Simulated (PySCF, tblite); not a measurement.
# C5H5P: protonation, NMR shifts, part 3 of 4

tblite 0.8.0 and PySCF 2.14.0. Atoms count from 0. The steps go on from the part before.

### 24 Vibrational analysis with GFN2-xTB

Job settings and geometry (Å):

```
{"job": {"kind": "ir", "xc": "GFN2-xTB", "basis": "xTB"}, "charge": 1, "multiplicity": 1}
C     -0.237955     1.147608    -0.200086
C     -1.307501     0.145014    -0.171656
C     -1.121853    -1.187505    -0.040860
P      0.441328    -1.992929     0.123203
C      1.529896    -0.603459     0.061048
C      1.148357     0.685864    -0.077873
H     -0.435180     1.903175     0.577160
H     -2.314451     0.533515    -0.263817
H     -1.990705    -1.834707    -0.032507
H      2.587155    -0.825867     0.142630
H      1.903261     1.462273    -0.104940
H     -0.334821     1.751234    -1.116885
```

The program printed:

```text
mode    cm-1     km/mol
  1     132.6      5.00
  2     264.7      0.00
  3     342.5     21.97
  4     413.2      0.60
  5     496.6      6.06
  6     644.9     72.93
  7     767.8     31.02
  8     780.3      0.01
  9     800.8     34.71
 10     839.7      0.01
 11     841.5      2.59
 12     925.3      0.01
 13     940.8      3.89
 14     944.5     13.00
 15    1039.1      0.00
 16    1066.2      0.08
 17    1167.8      3.12
 18    1203.9     10.05
 19    1277.4    260.78
 20    1283.7      2.03
 21    1326.5      4.39
 22    1355.0     20.11
 23    1510.9     52.52
 24    1586.7    187.97
 25    2847.1     23.02
 26    2902.6     36.39
 27    3047.6      4.35
 28    3048.5      2.06
 29    3057.4      0.11
 30    3058.6      5.16
ZPE 238.741  H(298)-E 256.123  G(298)-E 163.375 kJ/mol  S 311.08 J/(mol K)
```

The strongest bands and the atoms that carry them (share of the mass-weighted mode):

| cm⁻¹ | km/mol | atoms |
| --- | --- | --- |
| 645 | 72.9 | H7 18 %, H10 18 %, C0 15 % |
| 768 | 31.0 | P3 30 %, C5 18 %, C1 17 %, C4 14 % |
| 801 | 34.7 | P3 34 %, C2 24 %, C4 24 % |
| 1277 | 260.8 | H11 46 %, H6 46 % |
| 1511 | 52.5 | C5 29 %, C1 29 %, C4 19 %, C2 19 % |
| 1587 | 188.0 | C1 27 %, C5 27 %, C2 20 %, C4 19 % |
| 2847 | 23.0 | H11 47 %, H6 45 % |
| 2903 | 36.4 | H6 49 %, H11 46 % |

### 25 Optimising the geometry at PBE0-D3(BJ)/def2-SVP

This step treats C₅H₆P+, `C1=CP=C[CH+]C1`.

The job, as its differences from that of step 24:

```diff
@@ -1,2 +1,2 @@
-{"job": {"kind": "ir", "xc": "GFN2-xTB", "basis": "xTB"}, "charge": 1, "multiplicity": 1}
+{"job": {"xc": "PBE0", "basis": "def2-SVP", "d3": "d3bj", "grid": 1, "kind": "geom"}, "charge": 1, "multiplicity": 1}
 C     -0.237955     1.147608    -0.200086
```

The program printed:

```text
step   0  E = -534.57641429  max force = 0.016517
step   1  E = -534.57778463  max force = 0.003295
step   2  E = -534.57780756  max force = 0.000310
step   3  E = -534.57780133  max force = 0.001048
step   4  E = -534.57781102  max force = 0.000073
optimisation converged
```

It took 25 s on 1 thread of Arm Neoverse V1, shared host; peak memory 0.54 GiB.

The steps of the relaxation:

| step | energy from step 0 (eV) | largest force component (eV/Å) |
| --- | --- | --- |
| 0 | 0.0000 | 0.8493 |
| 1 | -0.0373 | 0.1694 |
| 2 | -0.0379 | 0.0159 |
| 3 | -0.0377 | 0.0539 |
| 4 | -0.0380 | 0.0038 |

Distances of close pairs at the start and the end, largest changes first:

| bond | before (Å) | after (Å) | change (Å) |
| --- | --- | --- | --- |
| C4–C5 | 1.352 | 1.367 | +0.015 |
| C1–C2 | 1.352 | 1.366 | +0.015 |
| C1–H7 | 1.083 | 1.096 | +0.013 |
| C5–H10 | 1.083 | 1.096 | +0.013 |
| C0–H6 | 1.102 | 1.115 | +0.013 |
| C0–H11 | 1.102 | 1.115 | +0.013 |
| C2–H8 | 1.083 | 1.096 | +0.012 |
| C4–H9 | 1.083 | 1.096 | +0.012 |

The final coordinates are the input of the step that follows.

| at the end point | value |
| --- | --- |
| point group (found at 0.08 Å tolerance) | C2v |
| rotational constants (GHz, main isotopes) | 4.794, 3.366, 2.000 |

### 26 Harmonic vibrations (C₅H₆P+, C1=CP=C[CH+]C1): PBE0-D3(BJ)/def2-SVP

Job settings and geometry (Å):

```
{"job": {"xc": "PBE0", "basis": "def2-SVP", "d3": "d3bj", "grid": 2, "kind": "hessian"}, "charge": 1, "multiplicity": 1}
C     -0.230988     1.136476    -0.200278
C     -1.315686     0.153284    -0.173077
C     -1.131334    -1.193861    -0.037565
P      0.429185    -1.981393     0.128114
C      1.535113    -0.618998     0.062899
C      1.157311     0.686555    -0.079578
H     -0.428614     1.917853     0.569762
H     -2.334659     0.546596    -0.269284
H     -2.007546    -1.851413    -0.027949
H      2.601208    -0.857262     0.145741
H      1.927738     1.466255    -0.107853
H     -0.331786     1.764052    -1.115989
```

The program printed:

```text
coarse grid: 10776 points
cycle   1  E = -534.4931683333  dE =  1.033e+00  |g| = 2.475e-01  |ddm| = 3.829e+00
cycle   2  E = -534.4912061215  dE =  1.962e-03  |g| = 2.649e-01  |ddm| = 6.493e-01
cycle   3  E = -534.5101741292  dE = -1.897e-02  |g| = 4.582e-02  |ddm| = 3.283e-01
cycle   4  E = -534.5107185209  dE = -5.444e-04  |g| = 1.261e-02  |ddm| = 8.081e-02
cycle   5  E = -534.5107571805  dE = -3.866e-05  |g| = 3.016e-03  |ddm| = 1.755e-02
cycle   6  E = -534.5107597622  dE = -2.582e-06  |g| = 1.632e-03  |ddm| = 7.196e-03
final grid: 100200 points
cycle   7  E = -534.5777877845  dE = -8.621e-06  |g| = 9.196e-03  |ddm| = 2.772e-02
cycle   8  E = -534.5777413710  dE =  4.641e-05  |g| = 1.497e-02  |ddm| = 2.815e-02
cycle   9  E = -534.5778132830  dE = -7.191e-05  |g| = 1.749e-03  |ddm| = 1.990e-02
cycle  10  E = -534.5778141934  dE = -9.104e-07  |g| = 2.317e-04  |ddm| = 2.022e-03
cycle  11  E = -534.5778142070  dE = -1.365e-08  |g| = 8.109e-05  |ddm| = 4.148e-04
cycle  12  E = -534.5778142088  dE = -1.728e-09  |g| = 1.609e-05  |ddm| = 9.834e-05
cycle  13  E = -534.5778142088  dE = -7.230e-11  |g| = 4.182e-06  |ddm| = 3.704e-05
converged SCF energy = -534.5778142088

mode    cm-1
  1     176.6
  2     272.3
  3     324.1
  4     452.6
  5     515.3
  6     630.7
  7     762.2
  8     795.3
  9     798.0
 10     871.6
 11     886.9
 12     927.1
 13    1002.5
 14    1034.0
 15    1049.7
 16    1148.4
 17    1165.1
 18    1212.7
 19    1242.7
 20    1350.6
 21    1411.2
 22    1438.3
 23    1548.0
 24    1657.3
 25    2989.6
 26    3002.9
 27    3196.6
 28    3196.8
 29    3212.5
 30    3212.7
ZPE 248.131  H(298)-E 265.073  G(298)-E 173.248 kJ/mol  S 307.98 J/(mol K)
```

It took 3.6 min on 1 thread of Arm Neoverse V1, shared host; peak memory 1.7 GiB.

Zero-point energy 248.13 kJ/mol (xTB gave 238.74).

### 27 Single point (C5H6P+, C1=CP=C[CH+]C1): wB97X-D3(BJ)/def2-TZVP

Geometry: PBE0-D3(BJ)/def2-SVP.

The job, as its differences from that of step 26:

```diff
@@ -1,2 +1,2 @@
-{"job": {"xc": "PBE0", "basis": "def2-SVP", "d3": "d3bj", "grid": 2, "kind": "hessian"}, "charge": 1, "multiplicity": 1}
+{"job": {"kind": "sp", "xc": "wB97X", "basis": "def2-TZVP", "d3": "d3bj", "grid": 2}, "charge": 1, "multiplicity": 1}
 C     -0.230988     1.136476    -0.200278
```

The program printed:

```text
coarse grid: 10776 points
cycle   1  E = -535.3388756974  dE =  1.388e+00  |g| = 3.257e-01  |ddm| = 2.780e+00
cycle   2  E = -535.3701656140  dE = -3.129e-02  |g| = 1.993e-01  |ddm| = 7.564e-01
cycle   3  E = -535.3791132804  dE = -8.948e-03  |g| = 6.510e-02  |ddm| = 2.436e-01
cycle   4  E = -535.3804577548  dE = -1.344e-03  |g| = 2.190e-02  |ddm| = 1.105e-01
cycle   5  E = -535.3806237524  dE = -1.660e-04  |g| = 5.393e-03  |ddm| = 4.890e-02
cycle   6  E = -535.3806533982  dE = -2.965e-05  |g| = 2.584e-03  |ddm| = 1.627e-02
cycle   7  E = -535.3806610135  dE = -7.615e-06  |g| = 1.128e-03  |ddm| = 7.567e-03
final grid: 100200 points
cycle   8  E = -535.3662995082  dE = -4.138e-05  |g| = 2.986e-03  |ddm| = 3.593e-02
cycle   9  E = -535.3663009980  dE = -1.490e-06  |g| = 2.494e-03  |ddm| = 4.083e-03
cycle  10  E = -535.3663025257  dE = -1.528e-06  |g| = 3.148e-04  |ddm| = 2.053e-03
cycle  11  E = -535.3663026115  dE = -8.584e-08  |g| = 2.013e-04  |ddm| = 7.354e-04
cycle  12  E = -535.3663026343  dE = -2.279e-08  |g| = 8.721e-05  |ddm| = 3.681e-04
cycle  13  E = -535.3663026419  dE = -7.614e-09  |g| = 2.723e-05  |ddm| = 2.689e-04
converged SCF energy = -535.3663026419
```

Run time: 14 s. Hardware: 1 thread of Arm Neoverse V1, shared host; peak memory 0.76 GiB.

### 28 Single point (C₅H₆P+, C1=CP=C[CH+]C1): wB97X-D3(BJ)/def2-TZVP in toluene

Geometry: PBE0-D3(BJ)/def2-SVP.

The job, as its differences from that of step 27:

```diff
@@ -1,2 +1,2 @@
-{"job": {"kind": "sp", "xc": "wB97X", "basis": "def2-TZVP", "d3": "d3bj", "grid": 2}, "charge": 1, "multiplicity": 1}
+{"job": {"kind": "sp", "xc": "wB97X", "basis": "def2-TZVP", "d3": "d3bj", "grid": 2, "solvent": "toluene"}, "charge": 1, "multiplicity": 1}
 C     -0.230988     1.136476    -0.200278
```

The program printed:

```text
final grid: 100200 points
cycle   1  E = -535.4180337024  dE = -1.223e-04  |g| = 6.174e-03  |ddm| = 1.811e-01
cycle   2  E = -535.4180434957  dE = -9.793e-06  |g| = 4.606e-03  |ddm| = 5.378e-02
cycle   3  E = -535.4180494207  dE = -5.925e-06  |g| = 1.017e-03  |ddm| = 8.806e-03
cycle   4  E = -535.4180499674  dE = -5.467e-07  |g| = 3.023e-04  |ddm| = 1.168e-02
cycle   5  E = -535.4180500121  dE = -4.475e-08  |g| = 1.140e-04  |ddm| = 2.517e-03
cycle   6  E = -535.4180500176  dE = -5.525e-09  |g| = 2.598e-05  |ddm| = 5.401e-04
converged SCF energy = -535.4180500176
```

Wall time 11 s (1 thread of Arm Neoverse V1, shared host); peak memory 0.81 GiB.

### 29 Single point (C₅H₆P+, C1=CP=C[CH+]C1): wB97X-D3(BJ)/def2-TZVP in chloroform

Geometry: PBE0-D3(BJ)/def2-SVP.

The job, as its differences from that of step 28:

```diff
@@ -1,2 +1,2 @@
-{"job": {"kind": "sp", "xc": "wB97X", "basis": "def2-TZVP", "d3": "d3bj", "grid": 2, "solvent": "toluene"}, "charge": 1, "multiplicity": 1}
+{"job": {"kind": "sp", "xc": "wB97X", "basis": "def2-TZVP", "d3": "d3bj", "grid": 2, "solvent": "chloroform"}, "charge": 1, "multiplicity": 1}
 C     -0.230988     1.136476    -0.200278
```

The program printed:

```text
final grid: 100200 points
cycle   1  E = -535.4367914423  dE = -2.607e-04  |g| = 8.509e-03  |ddm| = 2.546e-01
cycle   2  E = -535.4368165415  dE = -2.510e-05  |g| = 5.719e-03  |ddm| = 7.756e-02
cycle   3  E = -535.4368263465  dE = -9.805e-06  |g| = 1.692e-03  |ddm| = 1.479e-02
cycle   4  E = -535.4368280350  dE = -1.689e-06  |g| = 4.446e-04  |ddm| = 1.938e-02
cycle   5  E = -535.4368281476  dE = -1.125e-07  |g| = 1.799e-04  |ddm| = 3.517e-03
cycle   6  E = -535.4368281638  dE = -1.625e-08  |g| = 4.567e-05  |ddm| = 8.040e-04
cycle   7  E = -535.4368281660  dE = -2.152e-09  |g| = 1.540e-05  |ddm| = 2.094e-04
converged SCF energy = -535.4368281660
```

It took 12 s on 1 thread of Arm Neoverse V1, shared host; peak memory 0.81 GiB.

### 30 Geometry optimisation with GFN2-xTB

This step treats C5H6P+, `C1=CCC=[P+]=C1`.

Job settings and geometry (Å):

```
{"job": {"kind": "relax", "xc": "GFN2-xTB", "basis": "xTB"}, "charge": 1, "multiplicity": 1}
C     -0.234600     1.117400     0.046300
C     -1.308900     0.212500    -0.044200
C     -1.083600    -1.179300    -0.090100
P      0.440400    -1.954500    -0.125400
C      1.495900    -0.596700     0.006600
C      1.078800     0.733700     0.050600
H     -0.489200     2.194400     0.094000
H     -2.312200     0.596800    -0.016700
H     -1.976900    -1.822000    -0.149000
H      2.565300    -0.803000     0.012900
H      1.846900     1.513600     0.112500
H     -1.201700     0.251800    -1.074700
```

The program printed:

```text
step      E/eV     max force
  0    -428.18929    3.525
  1    -428.43430    1.191
  2    -428.52230    1.254
  3    -428.63058    0.858
  4    -428.66352    0.806
  5    -428.70447    0.516
  6    -428.73156    0.519
  7    -428.75768    0.481
  8    -428.77770    0.431
  9    -428.79435    0.412
 10    -428.81023    0.365
 11    -428.82359    0.300
 12    -428.83205    0.200
 13    -428.83778    0.187
 14    -428.84332    0.190
 15    -428.84833    0.182
 16    -428.85246    0.165
 17    -428.85579    0.149
 18    -428.85917    0.166
 19    -428.86361    0.203
 20    -428.86919    0.194
 21    -428.87467    0.219
 22    -428.87912    0.176
 23    -428.88257    0.183
 24    -428.88563    0.176
 25    -428.88882    0.165
 26    -428.89223    0.156
 27    -428.89545    0.141
 28    -428.89796    0.161
 29    -428.90098    0.149
 30    -428.90339    0.132
 31    -428.90510    0.122
 32    -428.90666    0.134
 33    -428.90801    0.127
 34    -428.90939    0.073
 35    -428.91009    0.061
 36    -428.91089    0.062
 37    -428.91151    0.072
 38    -428.91203    0.055
 39    -428.91230    0.027
 40    -428.91241    0.018
 41    -428.91245    0.017
 42    -428.91248    0.015
 43    -428.91251    0.012
 44    -428.91252    0.008
```

Relaxation path: (not every step is listed)

| step | energy from step 0 (eV) | largest force (eV/Å) |
| --- | --- | --- |
| 0 | 0.0000 | 3.5249 |
| 1 | -0.2450 | 1.1911 |
| 2 | -0.3330 | 1.2535 |
| 3 | -0.4413 | 0.8576 |
| 4 | -0.4742 | 0.8055 |
| 5 | -0.5152 | 0.5161 |
| 6 | -0.5423 | 0.5189 |
| 7 | -0.5684 | 0.4813 |
| 8 | -0.5884 | 0.4311 |
| 11 | -0.6343 | 0.3003 |
| 14 | -0.6540 | 0.1897 |
| 17 | -0.6665 | 0.1487 |
| 20 | -0.6799 | 0.1942 |
| 23 | -0.6933 | 0.1827 |
| 26 | -0.7029 | 0.1564 |
| 29 | -0.7117 | 0.1490 |
| 32 | -0.7174 | 0.1340 |
| 35 | -0.7208 | 0.0615 |
| 38 | -0.7227 | 0.0549 |
| 39 | -0.7230 | 0.0272 |
| 40 | -0.7231 | 0.0182 |
| 41 | -0.7232 | 0.0175 |
| 42 | -0.7232 | 0.0149 |
| 43 | -0.7232 | 0.0124 |
| 44 | -0.7232 | 0.0081 |

Close pairs (by a distance rule), those that changed most:

| bond | before (Å) | after (Å) | change (Å) |
| --- | --- | --- | --- |
| C1–H11 | 1.037 | 1.106 | +0.069 |
| C0–C1 | 1.408 | 1.453 | +0.046 |
| C1–C2 | 1.411 | 1.454 | +0.043 |
| P3–C4 | 1.725 | 1.761 | +0.036 |
| C1–H7 | 1.075 | 1.105 | +0.031 |
| C0–H6 | 1.108 | 1.081 | -0.027 |
| C2–H8 | 1.102 | 1.084 | -0.018 |
| C2–P3 | 1.710 | 1.726 | +0.016 |

The end geometry stands in the next job.

### 31 Harmonic vibrations with GFN2-xTB

Job settings and geometry (Å):

```
{"job": {"kind": "ir", "xc": "GFN2-xTB", "basis": "xTB"}, "charge": 1, "multiplicity": 1}
C     -0.176963     1.142342    -0.108568
C     -1.285905     0.215218    -0.260455
C     -1.039785    -1.217500    -0.226764
P      0.477300    -2.016809    -0.029622
C      1.505205    -0.594845     0.118250
C      1.123053     0.740843     0.072024
H     -0.408420     2.197423    -0.142952
H     -2.066637     0.467700     0.480320
H     -1.918745    -1.842411    -0.340702
H      2.561918    -0.794827     0.263350
H      1.887721     1.498148     0.181916
H     -1.838598     0.469261    -1.184120
```

The program printed:

```text
mode    cm-1     km/mol
  1     173.1     13.97
  2     202.1     18.62
  3     349.9     35.33
  4     421.5      4.88
  5     492.6      0.15
  6     663.0     52.96
  7     701.2      0.02
  8     767.0      7.59
  9     768.0      0.47
 10     805.8      7.62
 11     853.6      0.34
 12     892.9      0.58
 13     944.5      1.30
 14     969.2      0.10
 15     977.7     16.94
 16    1086.5     55.99
 17    1141.6      9.76
 18    1194.0     29.95
 19    1205.5    219.14
 20    1256.0     33.72
 21    1324.8      4.43
 22    1328.3      8.66
 23    1438.0      1.02
 24    1505.8     51.86
 25    2793.4     40.39
 26    2861.0     52.09
 27    3037.7     16.15
 28    3040.5     10.82
 29    3072.1      2.29
 30    3087.3      5.08
ZPE 235.393  H(298)-E 252.944  G(298)-E 158.294 kJ/mol  S 317.46 J/(mol K)
```

The strongest bands and the atoms that carry them (share of the mass-weighted mode):

| cm⁻¹ | km/mol | atoms |
| --- | --- | --- |
| 350 | 35.3 | C5 24 %, H7 17 %, H11 17 %, C4 13 % |
| 663 | 53.0 | H6 23 %, H8 19 %, C1 17 %, H9 16 % |
| 1086 | 56.0 | H8 28 %, H7 17 %, H11 16 %, C2 14 % |
| 1206 | 219.1 | H11 39 %, H7 39 % |
| 1256 | 33.7 | H8 32 %, H10 22 %, C2 12 % |
| 1506 | 51.9 | C0 44 %, C5 43 % |
| 2793 | 40.4 | H11 49 %, H7 43 % |
| 2861 | 52.1 | H7 51 %, H11 44 % |

### 32 Optimising the geometry at PBE0-D3(BJ)/def2-SVP

This step treats C₅H₆P+, `C1=CCC=[P+]=C1`.

The job, as its differences from that of step 31:

```diff
@@ -1,2 +1,2 @@
-{"job": {"kind": "ir", "xc": "GFN2-xTB", "basis": "xTB"}, "charge": 1, "multiplicity": 1}
+{"job": {"xc": "PBE0", "basis": "def2-SVP", "d3": "d3bj", "grid": 1, "kind": "geom"}, "charge": 1, "multiplicity": 1}
 C     -0.176963     1.142342    -0.108568
```

The program printed:

```text
step   0  E = -534.56314186  max force = 0.011196
step   1  E = -534.56438729  max force = 0.003428
step   2  E = -534.56441370  max force = 0.000222
step   3  E = -534.56441418  max force = 0.000079
optimisation converged
```

Wall time 19 s (1 thread of Arm Neoverse V1, shared host); peak memory 0.51 GiB.

Step by step:

| step | energy from step 0 (eV) | largest force component (eV/Å) |
| --- | --- | --- |
| 0 | 0.0000 | 0.5757 |
| 1 | -0.0339 | 0.1763 |
| 2 | -0.0346 | 0.0114 |
| 3 | -0.0346 | 0.0041 |

Close pairs (by a distance rule), those that changed most:

| bond | before (Å) | after (Å) | change (Å) |
| --- | --- | --- | --- |
| P3–C4 | 1.761 | 1.778 | +0.017 |
| C0–H6 | 1.081 | 1.095 | +0.014 |
| C4–H9 | 1.085 | 1.099 | +0.013 |
| C2–H8 | 1.084 | 1.098 | +0.013 |
| C1–H7 | 1.105 | 1.118 | +0.012 |
| C5–H10 | 1.082 | 1.094 | +0.012 |
| C1–H11 | 1.106 | 1.118 | +0.012 |
| C4–C5 | 1.390 | 1.401 | +0.011 |

The final coordinates are the input of the step that follows.

| at the end point | value |
| --- | --- |
| point group (found at 0.08 Å tolerance) | Cs |
| rotational constants (GHz, main isotopes) | 4.919, 3.249, 1.978 |

### 33 Harmonic vibrations (C5H6P+, C1=CCC=[P+]=C1): PBE0-D3(BJ)/def2-SVP

Job settings and geometry (Å):

```
{"job": {"xc": "PBE0", "basis": "def2-SVP", "d3": "d3bj", "grid": 2, "kind": "hessian"}, "charge": 1, "multiplicity": 1}
C     -0.178346     1.152772    -0.109036
C     -1.272658     0.206342    -0.266055
C     -1.030871    -1.231510    -0.234660
P      0.471644    -2.035949    -0.020310
C      1.492978    -0.588131     0.128978
C      1.130306     0.763828     0.077912
H     -0.427091     2.218388    -0.143469
H     -2.072986     0.459954     0.472075
H     -1.919565    -1.863217    -0.362798
H      2.560520    -0.798150     0.281868
H      1.906081     1.526567     0.189578
H     -1.839255     0.463456    -1.194620
```

The program printed:

```text
coarse grid: 10776 points
cycle   1  E = -534.4879724111  dE =  1.014e+00  |g| = 1.638e-01  |ddm| = 3.828e+00
cycle   2  E = -534.4917908358  dE = -3.818e-03  |g| = 1.467e-01  |ddm| = 5.911e-01
cycle   3  E = -534.4968009797  dE = -5.010e-03  |g| = 5.794e-02  |ddm| = 2.171e-01
cycle   4  E = -534.4975324629  dE = -7.315e-04  |g| = 2.599e-02  |ddm| = 7.246e-02
cycle   5  E = -534.4977133140  dE = -1.809e-04  |g| = 7.629e-03  |ddm| = 3.256e-02
cycle   6  E = -534.4977291939  dE = -1.588e-05  |g| = 3.383e-03  |ddm| = 1.146e-02
cycle   7  E = -534.4977325713  dE = -3.377e-06  |g| = 6.607e-04  |ddm| = 4.082e-03
final grid: 100200 points
cycle   8  E = -534.5644221623  dE = -1.544e-05  |g| = 6.769e-03  |ddm| = 2.444e-02
cycle   9  E = -534.5644050293  dE =  1.713e-05  |g| = 9.949e-03  |ddm| = 2.014e-02
cycle  10  E = -534.5644359471  dE = -3.092e-05  |g| = 7.623e-04  |ddm| = 1.446e-02
cycle  11  E = -534.5644360984  dE = -1.512e-07  |g| = 4.037e-04  |ddm| = 1.438e-03
cycle  12  E = -534.5644361465  dE = -4.809e-08  |g| = 8.909e-05  |ddm| = 5.157e-04
cycle  13  E = -534.5644361484  dE = -1.956e-09  |g| = 4.889e-05  |ddm| = 1.553e-04
cycle  14  E = -534.5644361491  dE = -6.578e-10  |g| = 1.357e-05  |ddm| = 6.598e-05
cycle  15  E = -534.5644361491  dE = -5.366e-11  |g| = 1.827e-06  |ddm| = 1.777e-05
converged SCF energy = -534.5644361491

mode    cm-1
  1     178.8
  2     237.8
  3     325.1
  4     450.5
  5     522.1
  6     663.2
  7     721.0
  8     784.0
  9     787.8
 10     833.7
 11     897.0
 12     954.1
 13    1003.8
 14    1042.3
 15    1050.9
 16    1104.8
 17    1139.4
 18    1190.0
 19    1211.5
 20    1311.1
 21    1413.1
 22    1417.9
 23    1531.7
 24    1606.9
 25    2964.9
 26    2974.1
 27    3184.3
 28    3194.1
 29    3216.2
 30    3227.6
ZPE 246.071  H(298)-E 263.167  G(298)-E 169.288 kJ/mol  S 314.87 J/(mol K)
```

It took 3.6 min on 1 thread of Arm Neoverse V1, shared host; peak memory 1.7 GiB.

Zero-point energy 246.07 kJ/mol (xTB gave 235.39).

### 34 Single point (C₅H₆P+, C1=CCC=[P+]=C1): wB97X-D3(BJ)/def2-TZVP

Geometry: PBE0-D3(BJ)/def2-SVP.

The job, as its differences from that of step 33:

```diff
@@ -1,2 +1,2 @@
-{"job": {"xc": "PBE0", "basis": "def2-SVP", "d3": "d3bj", "grid": 2, "kind": "hessian"}, "charge": 1, "multiplicity": 1}
+{"job": {"kind": "sp", "xc": "wB97X", "basis": "def2-TZVP", "d3": "d3bj", "grid": 2}, "charge": 1, "multiplicity": 1}
 C     -0.178346     1.152772    -0.109036
```

The program printed:

```text
coarse grid: 10776 points
cycle   1  E = -535.3159704586  dE =  1.380e+00  |g| = 3.468e-01  |ddm| = 2.776e+00
cycle   2  E = -535.3475771389  dE = -3.161e-02  |g| = 2.507e-01  |ddm| = 6.558e-01
cycle   3  E = -535.3629688492  dE = -1.539e-02  |g| = 5.481e-02  |ddm| = 2.294e-01
cycle   4  E = -535.3637474556  dE = -7.786e-04  |g| = 2.491e-02  |ddm| = 1.020e-01
cycle   5  E = -535.3638948496  dE = -1.474e-04  |g| = 8.937e-03  |ddm| = 3.202e-02
cycle   6  E = -535.3639225635  dE = -2.771e-05  |g| = 2.294e-03  |ddm| = 1.046e-02
cycle   7  E = -535.3639258141  dE = -3.251e-06  |g| = 7.287e-04  |ddm| = 5.205e-03
final grid: 100200 points
cycle   8  E = -535.3492560522  dE = -3.958e-05  |g| = 2.725e-03  |ddm| = 3.773e-02
cycle   9  E = -535.3492569815  dE = -9.293e-07  |g| = 2.289e-03  |ddm| = 4.066e-03
cycle  10  E = -535.3492582450  dE = -1.264e-06  |g| = 3.130e-04  |ddm| = 1.787e-03
cycle  11  E = -535.3492582921  dE = -4.714e-08  |g| = 2.630e-04  |ddm| = 5.358e-04
cycle  12  E = -535.3492583149  dE = -2.273e-08  |g| = 6.516e-05  |ddm| = 2.130e-04
cycle  13  E = -535.3492583218  dE = -6.947e-09  |g| = 3.897e-05  |ddm| = 1.835e-04
converged SCF energy = -535.3492583218
```

It took 14 s on 1 thread of Arm Neoverse V1, shared host; peak memory 0.76 GiB.

[end of part 3 of 4]
